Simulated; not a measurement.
For Cu2ZnSnS4 (I-4, No. 82), LDA (plane waves, PAW) gives:

```
Quantity                        Value
---------------------  --------------
lattice constant a            5.318 Å
lattice parameter c          10.641 Å
enthalpy of formation  -0.507 eV/atom
```

Question: What does PBE-D3(BJ) (plane waves, PAW) give for the same quantities?

Answer: 
- lattice constant a: 5.394 Å (goes up by 1.4 %)
- lattice parameter c: 10.789 Å (rises by 1.4 %)
- formation enthalpy: -0.462 eV/atom (moves by +0.045 eV/atom)

Changes are worked out from the printed values.

Unless a cell is named, each level is at its own relaxed cell (LDA 18.81, PBE-D3(BJ) 19.62 Å³/atom).

The program's density-functional and Hartree–Fock values are scalar-relativistic unless marked +SOC, with PAW data made under PBE.
